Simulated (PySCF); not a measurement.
# CH3OSi (SMILES O=C[SiH2]) at UCAM-B3LYP/aug-cc-pVDZ

What is the vertical doublet–quartet gap of CH3OSi at UCAM-B3LYP/aug-cc-pVDZ? Input form: a Python script.

The results are computed with PySCF 2.14.0.

**1. The molecule**

CH3OSi: 6 atoms, total charge 0, spin state doublet. As SMILES, `O=C[SiH2]`. Geometry: relaxed at GFN2-xTB.

Bond lengths: O1–C2 1.230 Å, C2–Si3 1.846 Å, C2–H4 1.110 Å, Si3–H5 1.452 Å, Si3–H6 1.448 Å. Angles: O1–C2–Si3 124.1°, O1–C2–H4 119.3°, Si3–C2–H4 116.7°, C2–Si3–H5 118.9°, C2–Si3–H6 122.6°, H5–Si3–H6 118.6°.

**2. A single-point energy at UCAM-B3LYP/aug-cc-pVDZ**

File input.xyz:

```xyz
6

O     -0.405500    -1.673820     0.915670
C     -0.242670    -0.939410    -0.057320
Si     0.219510     0.844060     0.059210
H     -0.377500    -1.353030    -1.078150
H      0.382310     1.607150    -1.165410
H      0.423850     1.515060     1.325990
```

File job.py:

```python
from pyscf import gto, dft

mol = gto.M(
    atom='input.xyz',
    spin=1,
    basis='aug-cc-pvdz',
    verbose=4,
    max_memory=1860,
)

calc0 = dft.UKS(mol)
calc0.xc = 'cam-b3lyp'
calc0.conv_tol = 1e-10
calc0.grids.level = 4
calc0.kernel()
if not calc0.converged:
    calc0 = calc0.newton().run(calc0.mo_coeff, calc0.mo_occ)

e_final = calc0.e_tot
print('E(%s) = %.9f' % ('CAM-B3LYP', e_final))
```

Launch:

```
$ OMP_NUM_THREADS=1 python job.py
```

The log of the run:

```text
PySCF version 2.14.0

[INPUT] num. atoms = 6
[INPUT] num. electrons = 31
[INPUT] charge = 0
[INPUT] spin (= nelec alpha-beta = 2S) = 1
[INPUT] symmetry False subgroup None
[INPUT] Mole.unit = angstrom
[INPUT] Symbol           X                Y                Z      unit          X                Y                Z       unit  Magmom
[INPUT]  1 O     -0.405500000000  -1.673820000000   0.915670000000 AA   -0.766283943511  -3.163061381819   1.730365520480 Bohr   0.0
[INPUT]  2 C     -0.242670000000  -0.939410000000  -0.057320000000 AA   -0.458579838648  -1.775227618678  -0.108319101460 Bohr   0.0
[INPUT]  3 Si     0.219510000000   0.844060000000   0.059210000000 AA    0.414813781603   1.595042232700   0.111890683835 Bohr   0.0
[INPUT]  4 H     -0.377500000000  -1.353030000000  -1.078150000000 AA   -0.713371612023  -2.556856138320  -2.037408221200 Bohr   0.0
[INPUT]  5 H      0.382310000000   1.607150000000  -1.165410000000 AA    0.722461194682   3.037073341095  -2.202305722829 Bohr   0.0
[INPUT]  6 H      0.423850000000   1.515060000000   1.325990000000 AA    0.800960417897   2.863048462284   2.505757943912 Bohr   0.0

nuclear repulsion = 89.5907003548131
number of shells = 39
number of NR pGTOs = 153
number of NR cGTOs = 100
basis = aug-cc-pvdz
ecp = {}

[... 34 lines left out ...]
WARN: HOMO -0.180643941179325 >= LUMO -0.180643941179328
[... 62 lines left out ...]
converged SCF energy = -404.510542885352  <S^2> = 0.76263691  2S+1 = 2.0125972
E(CAM-B3LYP) = -404.510542885
```

Run time: 47 s. Hardware: 1 thread of Arm Neoverse V1, shared host; peak memory 0.5 GiB.

**3. The quartet at the same level**

File calc.py:

```python
from pyscf import gto, dft

system = gto.M(
    atom='''
O   -0.405500  -1.673820   0.915670
C   -0.242670  -0.939410  -0.057320
Si   0.219510   0.844060   0.059210
H   -0.377500  -1.353030  -1.078150
H    0.382310   1.607150  -1.165410
H    0.423850   1.515060   1.325990
''',
    spin=3,
    basis='aug-cc-pvdz',
    verbose=3,
    max_memory=1860,
)

ks = dft.UKS(system, xc='cam-b3lyp')
ks.conv_tol = 1e-10
ks.grids.level = 4
ks.kernel()
if not ks.converged:
    ks = ks.newton().run(ks.mo_coeff, ks.mo_occ)

etot = ks.e_tot
print('E = %.10f Eh' % etot)
```

Launch:

```
$ OMP_NUM_THREADS=1 python calc.py
```

The log of the run:

```text
WARN: HOMO -0.0483461383516781 >= LUMO -0.302777203972466

converged SCF energy = -404.384955010881  <S^2> = 3.7619326  2S+1 = 4.0059619
E = -404.3849550109 Eh
```

It took 36 s on 1 thread of Arm Neoverse V1, shared host; peak memory 0.51 GiB.

**4. Outcome**

At UCAM-B3LYP/aug-cc-pVDZ:

| quantity | value |
| --- | --- |
| doublet: total energy | -404.51054 Eh |
| doublet: dipole moment | 3.03 D |
| doublet: HOMO energy (highest over α and β) | -7.39 eV |
| doublet: LUMO energy (lowest over α and β) | -2.19 eV |
| doublet: ⟨S²⟩ | 0.763 |
| quartet: total energy | -404.38496 Eh |
| quartet: dipole moment | 1.35 D |
| quartet: HOMO energy (highest over α and β) | -4.88 eV |
| quartet: LUMO energy (lowest over α and β) | -3.47 eV |
| quartet: ⟨S²⟩ | 3.762 |
| vertical energy of the quartet above the doublet | 3.417 eV |

What this shows: At this shape the quartet lies 3.42 eV (330 kJ/mol) above the doublet. Mulliken charges (doublet) run from -0.46 on Si3 to +0.52 on C2; in a basis this large or diffuse they mean little.
